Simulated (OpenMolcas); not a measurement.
# CN− (cyanide): a chain of runs

Aim: a series of 14 runs (HF/ANO-S-MB, CASSCF(10,8)/ANO-S-VDZ, MC-PDFT[ftLSDA](10,8)/ANO-S-VDZ, CASPT2[IPEA 0](10,8)/ANO-S-VDZ, CASPT2(10,8)/ANO-S-VDZ, SC-NEVPT2(9,8)/ANO-S-VDZ, RASSCF(10,12)/ANO-S-VDZ, CASPT2[IPEA 0.15](10,8)/ANO-S-VDZ) of CN. 

The results are computed with OpenMolcas 26.06.

1 further run of the same task is left out (it didn't finish).

**1. The system as given**

CN− has 2 atoms, charge -1, and is taken as a singlet. As SMILES, `[C-]#N`. The coordinates come from a PBE0-D4/def2-TZVPD relaxation.

Bond lengths: C1–N2 1.170 Å.

**2. The energy at HF/ANO-S-MB (run 1)**

step1.input reads:

```
>>> EXPORT MOLCAS_PRINT=2

&GATEWAY
 Coord
 2
 angstrom
 C        0.499700      -0.161700       0.257300
 N       -0.499700       0.161700      -0.257300
 Basis
 ANO-S-MB
 Group
 NoSym

&SEWARD

&SCF
 Charge
 -1
 PrOrbitals
 1 1
```

Run with:

```sh
$ export MOLCAS_MEM=1860
$ pymolcas step1.input > step1.log
```

Log (excerpt; [...] marks lines left out):

```text
--- Start Module: gateway ---
[...]
--- Stop Module: gateway /rc=_RC_ALL_IS_WELL_ ---
--- Start Module: seward ---
[...]
      Basis functions           10
--- Stop Module: seward /rc=_RC_ALL_IS_WELL_ ---
--- Start Module: scf ---
[...]
       Convergence after  11 Iterations
[...]
::    Total SCF energy                                -92.1555906214
[...]
      Total spin, S                                     0.0000000000
[...]
      Total electronic charge=   14.000000
      Total            charge=   -1.000000
[...]
      Dipole Moment (debye):
      Origin of the operator (angstrom)=   -0.0385    0.0125   -0.0198
                   X= -6.2327E-01               Y=  2.0169E-01               Z= -3.2093E-01           Total=  7.2948E-01
      Center of Charge (angstrom)
[...]
--- Stop Module: scf /rc=_RC_ALL_IS_WELL_ ---
[...]
```

It took 1.7 s on 1 thread of Arm Neoverse V1, shared host; peak memory 0.37 GiB.

**3. A single-point energy at CASSCF(10,8)/ANO-S-VDZ (RICD fitting) (run 2)**

step2.inp reads:

```
* CN CASSCF
>>> EXPORT MOLCAS_PRINT=2

&GATEWAY
 Coord
 2
 angstrom
 C        0.499700      -0.161700       0.257300
 N       -0.499700       0.161700      -0.257300
 Basis = ANO-S-MB
 Group = NoSym

&SEWARD

&RASSCF
 FileOrb = $CurrDir/step1.ScfOrb
 Spin = 1
 Nactel = 10 0 0
 Inactive = 2
 Ras2 = 8
 OrbListing = Nothing
>>> COPY $Project.RunFile RUNFIL1
>>> COPY $Project.RasOrb INPORB

&GATEWAY
 Coord
 2
 angstrom
 C        0.499700      -0.161700       0.257300
 N       -0.499700       0.161700      -0.257300
 Basis = ANO-S-VDZ
 Group = NoSym
 RICD

&SEWARD
>>> COPY $Project.RunFile RUNFIL2

&EXPBAS

&RASSCF
 FileOrb = $Project.ExpOrb
 Spin = 1
 Nactel = 10 0 0
 Inactive = 2
 Ras2 = 8
 OrbListing = Few
 OrbAppear = Compact
```

Run with:

```sh
$ export MOLCAS_MEM=1860
$ pymolcas step2.inp > step2.log
```

Log (excerpt; [...] marks lines left out):

```text
--- Start Module: gateway ---
[...]
      Basis functions           10
[...]
      Number of active orbitals                  8
[...]
      Spin quantum number                      0.0
[...]
      Active orbitals                            8
[...]
      Number of CSFs                          1176
[...]
      Number of root(s) required                 1
[...]
      Convergence after  6 iterations
[...]
      Natural orbitals and occupation numbers for root  1
      sym 1:   1.995251   1.987205   1.943134   1.943134   1.982333   0.065911   0.065911   0.017122
      ************************************************************************************************************************
      *                                                    Final results                                                     *
[...]
::    RASSCF root number  1 Total energy:    -92.27224369
[...]
      Convergence after 11 iterations
[...]
::    RASSCF root number  1 Total energy:    -92.39556216
[...]
      Dipole Moment (debye):
      Origin of the operator (angstrom)=   -0.0385    0.0125   -0.0198
                   X= -6.2136E-01               Y=  2.0107E-01               Z= -3.1995E-01           Total=  7.2725E-01
      Center of Charge (angstrom)
[...]
```

It took 4.2 s on 1 thread of Arm Neoverse V1, shared host; peak memory 0.37 GiB.

Runs 3 to 11 aren't shown in full; the table further down has their settings and results.

**4. The energy along one coordinate at CASPT2[IPEA 0.15](10,8)/ANO-S-VDZ (RICD fitting, ipea shift 0.15 Eh, pt2 variant SS, real shift 0.2 Eh) (run 12)**

step12.input reads:

```
>>> COPY $CurrDir/step2.RasOrb $Project.RasOrb
>>> ForEach K in (1, 2, 3, 4, 5, 6, 7, 8, 9, 10, 11, 12, 13, 14, 15, 16, 17)

&gateway
 coord
 $CurrDir/point$K.xyz
 basis
 ANO-S-VDZ
 group
 NoSym
 ricd

&seward

&rasscf
 fileorb
 $Project.RasOrb
 spin
 1
 nactel
 10 0 0
 inactive
 2
 ras2
 8
 orblisting
 Nothing
 orbappear
 Compact

&caspt2
 ipea
 0.15
 shift
 0.2
>>> EndDo
```

Run with:

```sh
$ export MOLCAS_MEM=1860
$ pymolcas step12.input > step12.log
```

Log:

```text
--- Start Module: gateway ---

                                              &GATEWAY

                       available to each process: 1.9 GB of memory, 1 thread

++    Symmetry information:
      ---------------------

                    Character Table for C1

                             E
                    a        1  x, y, xy, Rz, z, xz, Ry, yz, Rx, I
--

++    Basis set information:
      ----------------------

      Basis set label: C.ANO-S...3S2P.

      Electronic valence basis set:
      ------------------
      Associated Effective Charge   6.000000 au
      Associated Actual Charge      6.000000 au
      Nuclear Model: Point charge

      Shell  nPrim  nBasis  Cartesian Spherical Contaminant
         s      10       3        X
         p       6       2        X

      Basis set label: N.ANO-S...3S2P.

      Electronic valence basis set:
      ------------------
      Associated Effective Charge   7.000000 au
      Associated Actual Charge      7.000000 au
      Nuclear Model: Point charge

      Shell  nPrim  nBasis  Cartesian Spherical Contaminant
         s      10       3        X
         p       6       2        X
--

++    Molecular structure info:
      -------------------------

                    ************************************************
                    **** Cartesian Coordinates / bohr, angstrom ****
                    ************************************************

     Center  Label                x              y              z                     x              y              z
        1      C1               0.566963      -0.183466       0.291934              0.300024      -0.097086       0.154485
        2      N2              -0.944296       0.305569      -0.486227             -0.499700       0.161700      -0.257300
--

            Nuclear Potential Energy             23.74513726 au

--- Stop Module: gateway /rc=_RC_ALL_IS_WELL_ ---

--- Start Module: seward ---

                                              &SEWARD

                       available to each process: 1.9 GB of memory, 1 thread

               SEWARD will generate:
                  Multipole Moment integrals up to order  2
                  Kinetic Energy integrals
                  Nuclear Attraction integrals (point charge)
                  One-Electron Hamiltonian integrals
                  Velocity integrals
                  Orbital angular momentum around ( -0.2469   0.0799  -0.1271 )
                  Velocity quadrupole around ( -0.2469   0.0799  -0.1271 )
                  RI decomposed two-electron repulsion integrals stored Cholesky style
                   - acCD auxiliary basis
                   - CD Threshold:   1.00E-04

                   Integrals are discarded if absolute value <: 1.00E-14
                   Integral cutoff threshold is set to       <: 1.00E-16

            Nuclear Potential Energy             23.74513726 au

      Basis set specifications :
      Symmetry species         a
      Basis functions           18

--- Stop Module: seward /rc=_RC_ALL_IS_WELL_ ---

--- Start Module: rasscf ---

                                              &RASSCF

                       available to each process: 1.9 GB of memory, 1 thread

      Header of the ONEINT file:
      --------------------------

      OrdInt status: non-squared

      Cartesian coordinates in angstrom:
      -----------------------------------------------------
      No.  Label        X            Y            Z
      -----------------------------------------------------
       1   C1         0.30002400  -0.09708600   0.15448500
       2   N2        -0.49970000   0.16170000  -0.25730000
      -----------------------------------------------------
      Nuclear repulsion energy =   23.74513726

++    Wave function specifications:
      -----------------------------

      Number of closed shell electrons           4
      Number of electrons in active shells      10
      Max number of holes in RAS1 space          0
      Max nr of electrons in RAS3 space          0
      Number of inactive orbitals                2
      Number of active orbitals                  8
      Number of secondary orbitals               8
      Spin quantum number                      0.0
      State symmetry                             1
--

++    Orbital specifications:
      -----------------------

      Symmetry species                           1
                                                 a
      Frozen orbitals                            0
      Inactive orbitals                          2
      Active orbitals                            8
      RAS1 orbitals                              0
      RAS2 orbitals                              8
      RAS3 orbitals                              0
      Secondary orbitals                         8
      Deleted orbitals                           0
      Number of basis functions                 18
--

++    CI expansion specifications:
      ----------------------------

      Number of CSFs                          1176
      Number of spin combinations             1596
      Number of determinants                  3136
      Number of root(s) required                 1
      Root chosen for geometry opt.              1
      CI root used                               1

      highest root included in the CI            1
      max. size of the explicit Hamiltonian    200
--

++    Optimization specifications:
      ----------------------------

      RASSCF algorithm: LK RI/DF
      Maximum number of macro iterations       200
      Maximum number of SX iterations          100
      Threshold for RASSCF energy            1.000E-08
      Threshold for max MO rotation          1.000E-01
[... 25 lines left out ...]
      Convergence after 11 iterations
[... 23 lines left out ...]
      *                                                    Final results                                                     *
[... 49 lines left out ...]
      Dipole Moment (debye):
[... 144 lines left out ...]
      Reference energy:         -92.1338700256
[... 223 lines left out ...]
      Convergence after  9 iterations
[... 23 lines left out ...]
      *                                                    Final results                                                     *
[... 49 lines left out ...]
      Dipole Moment (debye):
[... 145 lines left out ...]
      Reference energy:         -92.2348701004
[... 224 lines left out ...]
      Convergence after  8 iterations
[... 23 lines left out ...]
      *                                                    Final results                                                     *
[... 49 lines left out ...]
      Dipole Moment (debye):
[... 145 lines left out ...]
      Reference energy:         -92.3038199268
[... 224 lines left out ...]
      Convergence after  8 iterations
[... 23 lines left out ...]
      *                                                    Final results                                                     *
[... 49 lines left out ...]
      Dipole Moment (debye):
[... 144 lines left out ...]
      Reference energy:         -92.3509159120
[... 224 lines left out ...]
      Convergence after  8 iterations
[... 25 lines left out ...]
      *                                                    Final results                                                     *
[... 49 lines left out ...]
      Dipole Moment (debye):
[... 144 lines left out ...]
      Reference energy:         -92.3800482392
[... 224 lines left out ...]
      Convergence after  8 iterations
[... 23 lines left out ...]
      *                                                    Final results                                                     *
[... 49 lines left out ...]
      Dipole Moment (debye):
[... 144 lines left out ...]
      Reference energy:         -92.3956259360
[... 222 lines left out ...]
      Convergence after  8 iterations
[... 23 lines left out ...]
      *                                                    Final results                                                     *
[... 49 lines left out ...]
      Dipole Moment (debye):
[... 139 lines left out ...]
      Reference energy:         -92.3554295562
[... 222 lines left out ...]
      Convergence after  8 iterations
[... 23 lines left out ...]
      *                                                    Final results                                                     *
[... 49 lines left out ...]
      Dipole Moment (debye):
[... 145 lines left out ...]
      Reference energy:         -92.3267805300
[... 223 lines left out ...]
      Convergence after  9 iterations
[... 23 lines left out ...]
      *                                                    Final results                                                     *
[... 49 lines left out ...]
      Dipole Moment (debye):
[... 146 lines left out ...]
      Reference energy:         -92.2852525124
[... 223 lines left out ...]
      Convergence after 10 iterations
[... 23 lines left out ...]
      *                                                    Final results                                                     *
[... 49 lines left out ...]
      Dipole Moment (debye):
[... 143 lines left out ...]
      Reference energy:         -92.2128691974
[... 223 lines left out ...]
      Convergence after 10 iterations
[... 23 lines left out ...]
      *                                                    Final results                                                     *
[... 49 lines left out ...]
      Dipole Moment (debye):
[... 144 lines left out ...]
      Reference energy:         -92.1447402418
[... 223 lines left out ...]
      Convergence after 10 iterations
[... 23 lines left out ...]
      *                                                    Final results                                                     *
[... 49 lines left out ...]
      Dipole Moment (debye):
[... 146 lines left out ...]
      Reference energy:         -92.1126908543
[... 223 lines left out ...]
      Convergence after  8 iterations
[... 23 lines left out ...]
      *                                                    Final results                                                     *
[... 49 lines left out ...]
      Dipole Moment (debye):
[... 13 lines left out ...]
      LoProp population analysis for root number:  1
      -----------------------------------------------

++    LoProp analysis:
      ----------------

++    Static properties:
      ------------------

      LoProp Charges per center

                   C1       N2
      Nuclear      6.0000   7.0000
      Electronic  -6.9706  -7.0294

      Total       -0.9706  -0.0294
--

      Natural Bond Order analysis for root number:  1

++    Natural Bond Order analysis
      ---------------------------
      Based on LoProp computed density
      -------------------------------------------------------------------------------------
      Atom A       Atom B       Bond Order
      -------------------------------------------------------------------------------------
      NBO located      1.000 non-bonded electrons on atom C1
      NBO located      1.013 non-bonded electrons on atom C1
      NBO located      1.000 non-bonded electrons on atom N2
      NBO located      1.003 non-bonded electrons on atom N2
      The remaining    2.993 electrons are to be considered as diffuse
--

--

      Average orbitals are written to the RASORB file
      Natural orbitals for root   1 are written to the RASORB.1 file
      Spin density orbitals for root   1 are written to the SPDORB.1 file

--- Stop Module: rasscf /rc=_RC_ALL_IS_WELL_ ---
--- Module rasscf spent 1 second ---

--- Start Module: caspt2 ---

                                              &CASPT2

                       available to each process: 1.9 GB of memory, 1 thread

++    Wave function specifications:
      -----------------------------

      Number of closed shell electrons           0
      Number of electrons in active shells      10
      Max number of holes in RAS1 space          0
      Max number of electrons in RAS3 space      0
      Number of inactive orbitals                0
      Number of active orbitals                  8
      Number of secondary orbitals               8
      Spin quantum number                      0.0
      State symmetry                             1
      Number of CSFs                          1176
      Number of CASSCF root(s) available         1
      CASPT2 state passed to geometry opt.       1
      A file JOBMIX will be created
      This is a CASSCF or RASSCF reference function
--

++    Orbital specifications:
      -----------------------

      Symmetry species                           1
                                                 a
      Frozen orbitals                            2
      Inactive orbitals                          0
      Active orbitals                            8
      Secondary orbitals                         8
      Deleted orbitals                           0
      Number of basis functions                 18
--

++    CASPT2 specifications:
      ----------------------

      Type of calculation                        SS-CASPT2
      Fock operator                              state-specific
      IPEA shift                                 0.15
      Real shift                                 0.20
      Imaginary shift                            0.00
      The input orbitals will be transformed to quasi-canonical
--

--------------------------------------------------------------------------------
 Estimated memory requirements:
  POLY3 :                   384302
  RHS:                      259216
  SIGMA :                   266384
  PRPCTL:                        0
 Available workspace:    232479196

++ CASPT2 computation for group   1

********************************************************************************
 Multi-State initialization phase begins for group   1
--------------------------------------------------------------------------------
********************************************************************************
 Compute H0 matrices for state    1
--------------------------------------------------------------------------------
--------------------------------------------------------------------------------
 H0 matrices have been computed.

********************************************************************************
  CASPT2 EQUATION SOLUTION
--------------------------------------------------------------------------------

  Total nr of CASPT2 parameters:
   Before reduction:        6176
   After  reduction:        6096

 Variance of |WF0>:       0.1116506619

 The contributions to the second order correlation energy in atomic units.
-----------------------------------------------------------------------------------------------------------------------------
  IT.      VJTU        VJTI        ATVX        AIVX        VJAI        BVAT        BJAT        BJAI        TOTAL       RNORM
-----------------------------------------------------------------------------------------------------------------------------
   1     0.000000    0.000000   -0.012162    0.000000    0.000000   -0.047686    0.000000    0.000000   -0.059849    0.007987
   2     0.000000    0.000000   -0.012240    0.000000    0.000000   -0.048434    0.000000    0.000000   -0.060674    0.001120
   3     0.000000    0.000000   -0.012260    0.000000    0.000000   -0.048456    0.000000    0.000000   -0.060716    0.000180
   4     0.000000    0.000000   -0.012255    0.000000    0.000000   -0.048447    0.000000    0.000000   -0.060702    0.000018
   5     0.000000    0.000000   -0.012255    0.000000    0.000000   -0.048447    0.000000    0.000000   -0.060702    0.000005
-----------------------------------------------------------------------------------------------------------------------------

  FINAL CASPT2 RESULT:

      Reference energy:         -92.1019283137
      E2 (Non-variational):      -0.0607020306
      Shift correction:          -0.0080611777
      E2 (Variational):          -0.0687632082
      Total energy:             -92.1706915219
      Residual norm:              0.0000006219
      Reference weight:           0.96126

      Contributions to the CASPT2 correlation energy
      Active & Virtual Only:         -0.0607020306
      One Inactive Excited:           0.0000000000
      Two Inactive Excited:           0.0000000000

++ Denominators, etc.
--------------------------------------------------------------------------------------------------------------
 Report on small energy denominators, large coefficients, and large energy contributions.
CASE  SYMM ACTIVE-MIX  NON-ACTIVE INDICES          DENOMINATOR     RHS VALUE       COEFFICIENT     CONTRIBUTION
ATVX     1  Mu1.0001  Se1.011                       0.14761369      0.00023494     -0.00091956     -0.00000022
ATVX     1  Mu1.0002  Se1.011                       0.14761369      0.00677827     -0.02640237     -0.00017896
ATVX     1  Mu1.0003  Se1.011                       0.15970951      0.00000000     -0.00000000     -0.00000000
[... 46 lines of this table left out ...]
BVATM    1  Mu1.0018  Se1.017 Se1.014               1.63217711     -0.05064243      0.02829235     -0.00143279
--

   (Skipping property calculation,
    use PROP keyword to activate)
--

  Total CASPT2 energies:
::    CASPT2 Root  1     Total energy:    -92.17069152

  A NEW JOBIPH FILE NAMED 'JOBMIX' IS PREPARED.
********************************************************************************
--- Stop Module: caspt2 /rc=_RC_ALL_IS_WELL_ ---

>>> END FOREACH

.##################.
.# Happy landing! #.
.##################.

    Timing: Wall=40.74 User=35.43 System=5.13
```

Run time: 41 s. Hardware: 1 thread of Arm Neoverse V1, shared host.

The scan, from its lowest point:

```csv
N2–C1 (Å),energy (kJ/mol)
0.936,719.0
0.983,450.2
1.029,265.8
1.076,139.2
1.123,59.9
1.170,16.5
1.216,0.0
1.263,2.7
1.310,19.8
1.369,55.1
1.439,109.3
1.521,180.4
1.638,282.9
1.872,458.1
2.222,616.4
2.690,708.4
3.509,763.3
```

Run 13 isn't shown in full; the table further down has it.

(Continued in part 2 of 2.)
